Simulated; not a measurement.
**Four-centre ligand exchange**

Start structure (SiN2H8, singlet), relaxed at PBE0-D4/def2-TZVP:

```
11
angstrom
Si -0.4123 -0.9328 -0.3503
N 1.1309 -0.2835 -0.7179
H -1.1140 -1.6754 -1.4382
H -0.1273 -1.8968 0.7526
N -1.4685 0.3660 -0.0019
H 1.2754 1.5510 1.3323
H 1.2277 2.0286 1.9072
H 1.9606 -0.8287 -0.5522
H 1.2539 0.3629 -1.4804
H -1.2723 1.0211 0.7368
H -2.4539 0.2876 -0.1880
```

The step: SiN₂H₆ ([NH2][SiH2][NH2]) + H₂ → SiNH₅ ([NH2][SiH3]) + NH₃; bonds formed: Si1–H7, N2–H6; bonds broken: Si1–N2, H6–H7. Program: an electronic-structure code. Basis: def2-TZVPP and def2-QZVPP. Cores are frozen in the correlated methods. Extrapolation: Hartree–Fock as exp(−7.88 √X), correlation as X^−2.97. Energies below are by CCSD(T) at an estimated basis limit (MP2 extrapolated from triple and quadruple zeta, plus CCSD(T) − MP2 in triple zeta).

(1) What are the electronic barrier and the energy of the step, from the start structure to the end structure? (Judge from chemistry; the value comes from the calculation.)

The T1 diagnostic stays at or below 0.011.

Answers

(1) The calculation gives: Barrier 199.1 kJ/mol; step energy 37.9 kJ/mol (uphill); reverse barrier, their difference, 161.2 kJ/mol. Barrier and step energy count from the start structure, the reverse barrier from the end structure.

The saddle point: One imaginary mode of 1329i cm⁻¹.
```csv
pair,start (Å),saddle (Å),end (Å)
Si1–H7,4.07,1.88,1.48
N2–H6,2.75,1.21,1.01
Si1–N2,1.71,1.87,2.90
H6–H7,0.75,1.15,3.07
```

Zero-point energy (harmonic, PBE0-D4): ZPE is 214.0 kJ/mol at the start and 222.2 kJ/mol at the saddle, so the barrier goes from 199.1 to 207.3 kJ/mol.

Labels in which every atom is bracketed show which atoms are joined, not bond orders.

For scale, one of the runs: CCSD(T)/def2-TZVPP, 216 basis functions (an equivalent command: `dft run in.yaml --threads 4`). The run took 35 s on 4 CPU threads (shared host), with 3.1 GiB of host memory at its peak.
